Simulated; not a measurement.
A run for the program: U-r2SCAN/cc-pVTZ on BF3 (SMILES FB(F)F), a point of a bond scan (R = 1.184 Å).

Input:
```yaml
crystal:
  periodic: [false, false, false]
  atoms:
    - {symbol: F, position_ang: [1.06307409, -0.51905035, 0.04994598]}
    - {symbol: B, position_ang: [0.00000000, 0.00000000, -0.00000000]}
    - {symbol: F, position_ang: [-1.08952367, -0.73571051, -0.05074311]}
    - {symbol: F, position_ang: [-0.09166976, 1.31243313, -0.00475242]}
basis:
  gaussian:
    orbitals: cc-pVTZ
hamiltonian:
  xc: {name: r2SCAN}
magnetization: {spin_polarized: true, initial_magnetization: 0}
```

It printed:

```
WARN dft: RAYON_NUM_THREADS=2 ignored (pool sized by the plan → 2); use --threads N
Functional definition: r2SCAN
integrals: 0.03 GiB planned
650 factors; their error is unknown
mean field: 0.40 GiB planned
mean field evaluation 1: about -8828.3694 eV, gradient 3.4e1 eV
mean field evaluation 2: about -8825.6128 eV, gradient 4.8e1 eV
mean field evaluation 4: about -8831.1339 eV, gradient 9.7e-1 eV
mean field evaluation 8: about -8831.1086 eV, gradient 2.2e-2 eV
mean field -8831.10862105 eV, -324.5372558833 hartree, gradient 5.8e-5 eV, S^2 0.000000; 0 other end points of the search recorded, 0 dependent functions left out
reference -8831.10863116 eV, -324.5372562549 hartree; 16, 16 occupied and 104, 104 virtual orbitals, 650 factors
Total energy: -8831.10863116 eV, -324.5372562549 hartree
```

The run converged.

Cost: very roughly 2.2 core-seconds.
